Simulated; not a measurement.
Input file:

```yaml
crystal:
  periodic: [false, false, false]
  atoms:
    - {symbol: Si, position_ang: [0.000000, -0.152819, 2.797326]}
    - {symbol: Mg, position_ang: [0.000000, 0.030900, -3.318690]}
    - {symbol: H, position_ang: [0.000000, 3.513076, 2.079934]}
basis:
  gaussian: {orbitals: def2-mTZVP, point_charges: [{charge: -0.50, position_ang: [4.901, 0.192, -0.567]}]}
correlation: {method: sc_nevpt2, electrons: valence, active_space: {window: {electrons: 3, orbitals: 3}}}
accuracy: high
scf: {lower_state_search: full}
magnetization: {spin_polarized: true, initial_magnetization: 1}
```

```sh
$ dft run in.yaml --threads 1 --pin off --events-out ev --progress --plain --max-ram 2393MiB
```

Q: One thing in this input was set wrong on purpose, beside settings that are merely unusual. What is the gravest fault, and what does the program do?

A: Active space on unrestricted orbitals. How the run ends: refused.
```
Error: invalid value for `correlation.active_space`: it starts from restricted Hartree–Fock orbitals; set hamiltonian.xc: hf without magnetization.spin_polarized
```

Run time: the run behind this (3 atoms in its input) lasted 0.03 s of wall time on one thread of Arm Neoverse V1. The host was shared, and the program was a development build.
